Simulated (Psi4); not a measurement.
# PBE0/aug-cc-pVDZ run of CH4S2 (methyl hydrodisulfide), part 2 of 2

Psi4 1.11. The steps go on from the part before.

### 3 The triplet: a single-point energy at UPBE0/aug-cc-pVDZ

ch4s2.py

```python
import psi4

psi4.set_memory(1600000000)
psi4.set_num_threads(1)
psi4.set_output_file('output.dat', False)

molecule = psi4.geometry("""
0 3
C     -0.757700     0.531000    -0.254500
S      0.410700     0.313400     1.100600
S      1.938900    -0.712100     0.227800
H     -1.170500    -0.425600    -0.574100
H     -0.285300     1.039300    -1.094100
H     -1.562500     1.156200     0.139800
H      1.487600    -1.970200     0.408600
symmetry c1
""")

psi4.set_options({
    'basis': 'aug-cc-pVDZ',
    'reference': 'uks',
    'puream': True,
    'e_convergence': 1e-09,
    'd_convergence': 1e-08,
    'scf_type': 'pk',
    'dft_radial_points': 99,
    'dft_spherical_points': 590,
    'maxiter': 200,
})

e_tot, wfn = psi4.energy("pbe0", return_wfn=True)
psi4.oeprop(wfn, "LOWDIN_CHARGES", "MAYER_INDICES", "WIBERG_LOWDIN_INDICES", title="PBE0")
print('E =', round(e_tot, 9))
for k, v in sorted(psi4.core.scalar_variables().items()):
    print(f'{k:45s} {v:18.10f}')
```

The run is started by

```sh
$ python ch4s2.py
```

output.dat:

```text
Psi4 1.11 release

   => Loading Basis Set <=

    Name: AUG-CC-PVDZ
    Role: ORBITAL
    Keyword: BASIS

         ---------------------------------------------------------
                                   SCF
                              UKS Reference
                        1 Threads,   1525 MiB Core
         ---------------------------------------------------------

  ==> Geometry <==

    Molecular point group: c1
    Full point group: C1

    Geometry (in Angstrom), charge = 0, multiplicity = 3:

       Center              X                  Y                   Z               Mass
    ------------   -----------------  -----------------  -----------------  -----------------
         C           -1.564028776143     0.613239396588    -0.733261175815    12.000000000000
         S           -0.395628776143     0.395639396588     0.621838824185    31.972071174400
         S            1.132571223857    -0.629860603412    -0.250961175815    31.972071174400
         H           -1.976828776143    -0.343360603412    -1.052861175815     1.007825032230
         H           -1.091628776143     1.121539396588    -1.572861175815     1.007825032230
         H           -2.368828776143     1.238439396588    -0.338961175815     1.007825032230
         H            0.681271223857    -1.887960603412    -0.070161175815     1.007825032230

  Running in c1 symmetry.

  Rotational constants: A =      0.57268  B =      0.14812  C =      0.12342 [cm^-1]
  Rotational constants: A =  17168.62997  B =   4440.65143  C =   3699.89968 [MHz]
  Nuclear repulsion =  150.145612430684537

  Charge       = 0
  Multiplicity = 3
  Electrons    = 42
  Nalpha       = 22
  Nbeta        = 20

  ==> Algorithm <==

  SCF Algorithm Type is PK.
  DIIS enabled.
  MOM disabled.
  Fractional occupation disabled.
  Guess Type is SAD.
  Energy threshold   = 1.00e-09
  Density threshold  = 1.00e-08
  Integral threshold = 1.00e-12

  ==> Primary Basis <==

  Basis Set: AUG-CC-PVDZ
    Blend: AUG-CC-PVDZ
    Number of shells: 51
    Number of basis functions: 113
    Number of Cartesian functions: 119
    Spherical Harmonics?: true
    Max angular momentum: 2

  ==> DFT Potential <==

   => LibXC <=

    Version 7.1.2

   => Composite Functional: PBE0 <=

    PBE0 Hyb-GGA Exchange-Correlation Functional

    Deriv               =              1
    GGA                 =           TRUE
    Meta                =          FALSE

    Exchange Hybrid     =           TRUE
    MP2 Hybrid          =          FALSE

   => Exchange Functionals <=

    0.7500   Perdew, Burke & Ernzerhof

   => Exact (HF) Exchange <=

    0.2500               HF

   => Correlation Functionals <=

    1.0000   Perdew, Burke & Ernzerhof

   => LibXC Density Thresholds  <==

    XC_HYB_GGA_XC_PBEH:  1.00E-15

   => Molecular Quadrature <=

    Radial Scheme          =       TREUTLER
    Pruning Scheme         =           NONE
    Nuclear Scheme         =       TREUTLER

    Blocking Scheme        =         OCTREE
    BS radius alpha        =              1
    Pruning alpha          =              1
    Radial Points          =             99
    Spherical Points       =            590
    Total Points           =         392866
    Total Blocks           =           2862
    Max Points             =            256
    Max Functions          =            113
    Weights Tolerance      =       1.00E-15

  ==> Integral Setup <==

  Using in-core PK algorithm.
   Calculation information:
      Number of atoms:                   7
      Number of AO shells:              51
      Number of primitives:            159
      Number of atomic orbitals:       119
      Number of basis functions:       113

      Integral cutoff                 1.00e-12
      Number of threads:                 1

  Performing in-core PK
  Using 41492922 doubles for integral storage.
  We computed 878370 shell quartets total.
  Whereas there are 879801 unique shell quartets.

  ==> DiskJK: Disk-Based J/K Matrices <==

    J tasked:                  Yes
    K tasked:                  Yes
    wK tasked:                  No
    Memory [MiB]:             1029
    Schwarz Cutoff:          1E-12

  Cached 9.1% of DFT collocation blocks in 0.109 [GiB].

  Minimum eigenvalue in the overlap matrix is 5.6058872612E-04.
  Reciprocal condition number of the overlap matrix is 5.8551723720E-05.
    Using symmetric orthogonalization.

  ==> Pre-Iterations <==

  SCF Guess: Superposition of Atomic Densities via on-the-fly atomic UHF (no occupation information).

   -------------------------
    Irrep   Nso     Nmo
   -------------------------
     A        113     113
   -------------------------
    Total     113     113
   -------------------------

  ==> Iterations <==

                        Total Energy        Delta E     RMS |[F,P]|

   @UKS iter SAD:  -836.29217838919385   -8.36292e+02   0.00000e+00
   @UKS iter   1:  -836.19676078079283    9.54176e-02   5.76741e-03 DIIS/ADIIS
   @UKS iter   2:  -836.08513083843150    1.11630e-01   6.65278e-03 DIIS/ADIIS
   @UKS iter   3:  -836.42327830367765   -3.38147e-01   7.84555e-04 DIIS/ADIIS
   @UKS iter   4:  -836.42759159649290   -4.31329e-03   3.94615e-04 DIIS/ADIIS
   @UKS iter   5:  -836.42892654148955   -1.33494e-03   1.57908e-04 DIIS/ADIIS
   @UKS iter   6:  -836.42917678893878   -2.50247e-04   3.57770e-05 DIIS
   @UKS iter   7:  -836.42920960229287   -3.28134e-05   1.85745e-05 DIIS
   @UKS iter   8:  -836.42922152666199   -1.19244e-05   9.10131e-06 DIIS
   @UKS iter   9:  -836.42922420751256   -2.68085e-06   4.01733e-06 DIIS
   @UKS iter  10:  -836.42922488397926   -6.76467e-07   2.24727e-06 DIIS
   @UKS iter  11:  -836.42922508052027   -1.96541e-07   1.77226e-06 DIIS
   @UKS iter  12:  -836.42922523791196   -1.57392e-07   1.31854e-06 DIIS
   @UKS iter  13:  -836.42922541847088   -1.80559e-07   8.67881e-07 DIIS
   @UKS iter  14:  -836.42922551096956   -9.24987e-08   4.40812e-07 DIIS
   @UKS iter  15:  -836.42922553888388   -2.79143e-08   1.17880e-07 DIIS
   @UKS iter  16:  -836.42922553964752   -7.63634e-10   7.90156e-08 DIIS
   @UKS iter  17:  -836.42922553976166   -1.14142e-10   3.75593e-08 DIIS
   @UKS iter  18:  -836.42922553986909   -1.07434e-10   1.33851e-08 DIIS
   @UKS iter  19:  -836.42922553987364   -4.54747e-12   8.19174e-09 DIIS
  Energy and wave function converged.
[... 8 lines left out ...]
   @Spin Contamination Metric:   7.746846683E-03
   @S^2 Expected:                2.000000000E+00
   @S^2 Observed:                2.007746847E+00
   @S   Expected:                1.000000000E+00
   @S   Observed:                1.000000000E+00
[... 42 lines left out ...]
    Final Occupation by Irrep:
[... 6 lines left out ...]
  @UKS Final Energy:  -836.42922553987364
[... 3 lines left out ...]
    Nuclear Repulsion Energy =            150.1456124306845368
    One-Electron Energy =               -1451.7266641595806504
    Two-Electron Energy =                 508.9577500471687017
    DFT Exchange-Correlation Energy =     -43.8059238581463504
    Empirical Dispersion Energy =           0.0000000000000000
    VV10 Nonlocal Energy =                  0.0000000000000000
    Total Energy =                       -836.4292255398736415
[... 23 lines left out ...]
 Dipole X            :          3.3076616           -4.4391719           -1.1315103
 Dipole Y            :          0.0126862            0.1144317            0.1271179
 Dipole Z            :          2.5733393           -2.8352872           -0.2619479
[... 37 lines left out ...]
                 6                   7

    1     0.99233737643441    -0.01060587757166
    2    -0.06618735236539    -0.00133921775292
    3     0.02683427647728     0.97287468205966
    4    -0.04899242649861    -0.00266286350196
    5    -0.05034652147528     0.00113575802756
    6     0.00000000000000     0.00076077400747
    7     0.00076077400747     0.00000000000000

  Alpha Contribution:
  Irrep: 1 Size: 7 x 7

                 1                   2                   3                   4                   5

    1     0.00000000000000     0.41673952892859    -0.01246277839637     0.48534207269929     0.48207288492958
    2     0.41673952892859     0.00000000000000     0.12306690492156    -0.03172885006476    -0.02841812894824
    3    -0.01246277839637     0.12306690492156     0.00000000000000    -0.01099242933953    -0.00783844906472
    4     0.48534207269929    -0.03172885006476    -0.01099242933953     0.00000000000000    -0.03606109662813
    5     0.48207288492958    -0.02841812894824    -0.00783844906472    -0.03606109662813     0.00000000000000
    6     0.49423449866608    -0.02543987686680     0.01559537998457    -0.02443134108026    -0.02542970307449
    7    -0.00397938542834    -0.02376136800138     0.51166454705104    -0.00050326898994     0.00001603358298

                 6                   7

    1     0.49423449866608    -0.00397938542834
    2    -0.02543987686680    -0.02376136800138
    3     0.01559537998457     0.51166454705104
    4    -0.02443134108026    -0.00050326898994
    5    -0.02542970307449     0.00001603358298
    6     0.00000000000000     0.00040564359580
    7     0.00040564359580     0.00000000000000

  Beta Contribution:
  Irrep: 1 Size: 7 x 7

                 1                   2                   3                   4                   5

    1     0.00000000000000     0.48349511621924    -0.00457555974664     0.47907502376061     0.47588780301730
    2     0.48349511621924     0.00000000000000     0.75949939350442    -0.00881021752262    -0.00363642592642
    3    -0.00457555974664     0.75949939350442     0.00000000000000    -0.00070476614068    -0.02302195285344
    4     0.47907502376061    -0.00881021752262    -0.00070476614068     0.00000000000000    -0.02436139055850
    5     0.47588780301730    -0.00363642592642    -0.02302195285344    -0.02436139055850     0.00000000000000
    6     0.49810287776833    -0.04074747549859     0.01123889649272    -0.02456108541834    -0.02491681840078
    7    -0.00662649214332     0.02242215024846     0.46121013500862    -0.00215959451201     0.00111972444458

                 6                   7

    1     0.49810287776833    -0.00662649214332
    2    -0.04074747549859     0.02242215024846
    3     0.01123889649272     0.46121013500862
    4    -0.02456108541834    -0.00215959451201
    5    -0.02491681840078     0.00111972444458
    6     0.00000000000000     0.00035513041167
    7     0.00035513041167     0.00000000000000

  Atomic Valences:

 #  #
 Irrep: 1
      1:    3.787305590274351
      2:    1.642680750993460
      3:    1.822679321421544
      4:    0.800103056205107
      5:    0.785412480519715
      6:    0.854406126579888
      7:    0.960163255268155

  Wiberg Bond Indices using Orthogonal Lowdin Orbitals:

  Total Bond Index:
  Irrep: 1 Size: 7 x 7

                 1                   2                   3                   4                   5

    1     0.00000000000000     1.66805997446619     0.29662319585727     0.95450191068346     0.94916632830403
    2     1.66805997446619     0.00000000000000     2.02512586179025     0.18728533054459     0.18683659965972
    3     0.29662319585727     2.02512586179025     0.00000000000000     0.03257035159163     0.04470912859864
    4     0.95450191068346     0.18728533054459     0.03257035159163     0.00000000000000     0.16798529850322
    5     0.94916632830403     0.18683659965972     0.04470912859864     0.16798529850322     0.00000000000000
    6     0.97080785987017     0.20880753351351     0.03405160865548     0.17029455992507     0.16952542577299
    7     0.03164580468927     0.23180920510662     1.51032542524561     0.00554352309519     0.00515415929998

                 6                   7

    1     0.97080785987017     0.03164580468927
    2     0.20880753351351     0.23180920510662
    3     0.03405160865548     1.51032542524561
    4     0.17029455992507     0.00554352309519
    5     0.16952542577299     0.00515415929998
    6     0.00000000000000     0.00287754435206
    7     0.00287754435206     0.00000000000000

  Alpha Contribution:
  Irrep: 1 Size: 7 x 7

                 1                   2                   3                   4                   5

    1     0.00000000000000     0.92274139612515     0.13928807303495     0.48435638467104     0.48398561532313
    2     0.92274139612515     0.00000000000000     1.00411672272183     0.09359459081245     0.09496365132173
    3     0.13928807303495     1.00411672272183     0.00000000000000     0.01660288060960     0.02156319177356
    4     0.48435638467104     0.09359459081245     0.01660288060960     0.00000000000000     0.08492740629446
    5     0.48398561532313     0.09496365132173     0.02156319177356     0.08492740629446     0.00000000000000
    6     0.48866834917723     0.11429757936573     0.01988869125690     0.08582118594204     0.08561472685142
    7     0.01360263442952     0.10783528751848     0.82091900501393     0.00226910630618     0.00209537851064

                 6                   7

    1     0.48866834917723     0.01360263442952
    2     0.11429757936573     0.10783528751848
    3     0.01988869125690     0.82091900501393
    4     0.08582118594204     0.00226910630618
    5     0.08561472685142     0.00209537851064
    6     0.00000000000000     0.00153700619413
    7     0.00153700619413     0.00000000000000

  Beta Contribution:
  Irrep: 1 Size: 7 x 7

                 1                   2                   3                   4                   5

    1     0.00000000000000     0.74531857834104     0.15733512282232     0.47014552601243     0.46518071298090
    2     0.74531857834104     0.00000000000000     1.02100913906841     0.09369073973214     0.09187294833799
    3     0.15733512282232     1.02100913906841     0.00000000000000     0.01596747098203     0.02314593682508
    4     0.47014552601243     0.09369073973214     0.01596747098203     0.00000000000000     0.08305789220876
    5     0.46518071298090     0.09187294833799     0.02314593682508     0.08305789220876     0.00000000000000
    6     0.48213951069294     0.09450995414778     0.01416291739858     0.08447337398303     0.08391069892156
    7     0.01804317025975     0.12397391758814     0.68940642023168     0.00327441678901     0.00305878078934

                 6                   7

    1     0.48213951069294     0.01804317025975
    2     0.09450995414778     0.12397391758814
    3     0.01416291739858     0.68940642023168
    4     0.08447337398303     0.00327441678901
    5     0.08391069892156     0.00305878078934
    6     0.00000000000000     0.00134053815793
    7     0.00134053815793     0.00000000000000

  Atomic Valences:

 #  #
 Irrep: 1
      1:    4.870805073870395
      2:    4.507924505080863
      3:    3.943405571738881
      4:    1.518180974343152
      5:    1.523376940138577
      6:    1.556364532089273
      7:    1.787355661788726
```

The script printed:

```text
E = -836.42922554
CURRENT ENERGY                                   -836.4292255399
CURRENT REFERENCE ENERGY                         -836.4292255399
DD SOLVATION ENERGY                                 0.0000000000
DFT FUNCTIONAL TOTAL ENERGY                      -836.4292255399
DFT TOTAL ENERGY                                 -836.4292255399
DFT VV10 ENERGY                                     0.0000000000
DFT XC ENERGY                                     -43.8059238581
GRID ELECTRONS ALPHA                               21.9999994344
GRID ELECTRONS BETA                                19.9999994380
GRID ELECTRONS TOTAL                               41.9999988723
NUCLEAR REPULSION ENERGY                          150.1456124307
ONE-ELECTRON ENERGY                             -1451.7266641596
PCM POLARIZATION ENERGY                             0.0000000000
PE ENERGY                                           0.0000000000
SCF ITERATION ENERGY                             -836.4292255399
SCF ITERATIONS                                     19.0000000000
SCF TOTAL ENERGY                                 -836.4292255399
TWO-ELECTRON ENERGY                               508.9577500472
XC GRID RADIAL POINTS                              99.0000000000
XC GRID SPHERICAL POINTS                          590.0000000000
XC GRID TOTAL POINTS                           392866.0000000000
```

Wall time 45 s (1 thread of Intel Xeon 6975P-C (Granite Rapids), shared host); peak memory 0.73 GiB.

### 4 Results

This closing draws on all 2 parts.

Level: PBE0/aug-cc-pVDZ.

| quantity | value |
| --- | --- |
| singlet: total energy | -836.57938 Eh |
| singlet: dipole moment | 1.83 D |
| singlet: HOMO energy | -6.96 eV |
| singlet: LUMO energy | -0.71 eV |
| singlet: HOMO–LUMO gap | 6.25 eV |
| singlet: largest force on an atom | 0.700 eV/Å |
| triplet: total energy | -836.42923 Eh |
| triplet: dipole moment | 2.97 D |
| triplet: HOMO energy (highest over α and β) | -3.05 eV |
| triplet: ⟨S²⟩ | 2.008 |
| vertical energy of the triplet above the singlet | 4.086 eV |

What this shows: At this shape the triplet lies 4.09 eV (94 kcal/mol) above the singlet. The largest force (singlet) is 0.70 eV/Å: the shape isn't a stationary point for this species at this level.
